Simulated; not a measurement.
in.yaml

```yaml
crystal:
  periodic: [false, false, false]
  atoms:
    - {symbol: Si, position_ang: [0.000000, 0.000000, 0.000000]}
    - {symbol: P, position_ang: [0.000000, 0.000000, 6.172000]}
basis:
  gaussian: {orbitals: cc-pVDZ}
total_charge: 1
magnetization: {spin_polarized: false}
correlation: {method: ccsdt_q, electrons: outside_noble_gas}
```

```sh
$ dft run in.yaml --threads 1 --pin off --events-out ev --progress --plain --max-ram 3968MiB --backend cpu
```

The program prints:

```
610 factors; integrals over basis functions are off by at most 1.0e-7 eV
mean field evaluation 1: about -17107.6713 eV, gradient 2.1e1 eV
mean field evaluation 2: about -17107.6717 eV, gradient 2.1e1 eV
mean field evaluation 4: about -17068.4327 eV, gradient 4.2e1 eV
mean field evaluation 8: about -17118.0160 eV, gradient 6.0e-1 eV
mean field evaluation 16: about -16932.3800 eV, gradient 8.0e1 eV
mean field evaluation 32: about -17117.8073 eV, gradient 1.3e0 eV
mean field evaluation 64: about -17117.8439 eV, gradient 8.7e-1 eV
mean field evaluation 96: about -17118.0210 eV, gradient 8.1e-2 eV
mean field evaluation 128: about -17117.7520 eV, gradient 2.6e0 eV
mean field evaluation 160: about -17118.0027 eV, gradient 3.6e-1 eV
...
mean field -17118.02139966 eV, -629.0756834260 hartree, gradient 2.4e-6 eV, S^2 0.000000; 33 other end points of the search recorded, 0 dependent functions left out; unrestricted orbitals would lower it
...
determinant -17118.02139966 eV, -629.0756834260 hartree, with singles and doubles -17123.63770507 eV, -629.2820788427 hartree
determinant -17117.85804508 eV, -629.0696802557 hartree, with singles and doubles -17123.47697404 eV, -629.2761720864 hartree
determinant -17117.84142122 eV, -629.0690693403 hartree, with singles and doubles -17123.59291164 eV, -629.2804327144 hartree
determinant -17117.82622736 eV, -629.0685109762 hartree, with singles and doubles -17123.57873448 eV, -629.2799117135 hartree
determinant -17117.78135326 eV, -629.0668618835 hartree, with singles and doubles -17123.46879022 eV, -629.2758713364 hartree
determinant -17117.76601725 eV, -629.0662982953 hartree, with singles and doubles -17123.45411632 eV, -629.2753320806 hartree
determinant -17117.48178753 eV, -629.0558530458 hartree, with singles and doubles -17121.99354551 eV, -629.2216570936 hartree
determinant -17117.44150977 eV, -629.0543728655 hartree, with no singles and doubles
determinant -17117.28969817 eV, -629.0487938921 hartree, with no singles and doubles
determinant -17117.27826699 eV, -629.0483738041 hartree, with no singles and doubles
determinant -17117.27195115 eV, -629.0481417012 hartree, with no singles and doubles
determinant -17118.02139966 eV, -629.0756834260 hartree, with singles and doubles -17124.52684098 eV, -629.3147539847 hartree
determinant -17117.85804508 eV, -629.0696802557 hartree, with singles and doubles -17124.50318893 eV, -629.3138847880 hartree
determinant -17117.84142122 eV, -629.0690693403 hartree, with singles and doubles -17124.56831260 eV, -629.3162780387 hartree
determinant -17117.82622736 eV, -629.0685109762 hartree, with singles and doubles -17124.56582142 eV, -629.3161864895 hartree
determinant -17117.78135326 eV, -629.0668618835 hartree, with singles and doubles -17124.47205290 eV, -629.3127405602 hartree
determinant -17117.76601725 eV, -629.0662982953 hartree, with singles and doubles -17124.47030553 eV, -629.3126763453 hartree
determinant -17117.28969817 eV, -629.0487938921 hartree, with no singles and doubles
unrestricted determinant -17122.66332858 eV, -629.2462711674 hartree, S^2 2.0450
10 core orbitals not correlated: weight in the atoms' cores, before any rotation towards them, 1.000 or more for the frozen orbitals, at most 0.000 for the correlated occupied ones
reference -17117.84142122 eV, -629.0690693403 hartree; 4, 4 occupied and 22, 22 virtual orbitals, 610 factors
second order -4.98866773 eV of doubles, -0.00000000 eV of singles
...
cycle  63  -7.60910151 eV  change   -4.1e-9 eV  update   2.6e-6
cycle  64  -7.60910248 eV  change   -9.7e-7 eV  update   2.3e-6
cycle  65  -7.60910361 eV  change   -1.1e-6 eV  update   1.7e-6
cycle  66  -7.60910491 eV  change   -1.3e-6 eV  update   9.2e-7
cycle  67  -7.60910537 eV  change   -4.7e-7 eV  update   4.9e-7
cycle  68  -7.60910564 eV  change   -2.6e-7 eV  update   4.6e-7
cycle  69  -7.60910569 eV  change   -5.1e-8 eV  update   4.9e-7
cycle  70  -7.60910573 eV  change   -4.2e-8 eV  update   4.2e-7
cycle  71  -7.60910581 eV  change   -8.5e-8 eV  update   3.4e-7
cycle  72  -7.60910580 eV  change    1.1e-8 eV  update   2.9e-7
perturbative correction -0.17797043 eV, -0.0065402927 hartree
WARN: these amplitudes may be one of several solutions (largest doubles amplitude 1.52, level shift 5.65 eV)
Total energy: -17125.62849745 eV, -629.3552391135 hartree
```

The determinant lies 0.18 eV above the lowest one of its kind in the log. The T1 diagnostic is 0.261, too large for the energy to be relied on.

Ran on 1 thread of AMD EPYC 7R13, shared host: 12 s wall, 0.16 GiB peak host memory.
